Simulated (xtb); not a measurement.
Species: C₄H₆, SMILES `CC#CC` (charge 0, multiplicity 1).

Give a relaxed geometry from GFN2-xTB run with xtb.

One answer among several that fit: the end point of this relaxation (other conformers can exist; outside a Z-matrix the atoms follow the SMILES, hydrogens last).
Cartesian coordinates (Å) in one orientation:
```xyz
10

C      2.037    -0.198    -0.064
C      0.596    -0.058    -0.071
C     -0.596     0.058    -0.076
C     -2.037     0.198    -0.083
H      2.320    -1.131     0.425
H      2.492     0.634     0.474
H      2.417    -0.207    -1.086
H     -2.451    -0.228    -0.997
H     -2.468    -0.320     0.774
H     -2.311     1.252    -0.030
```
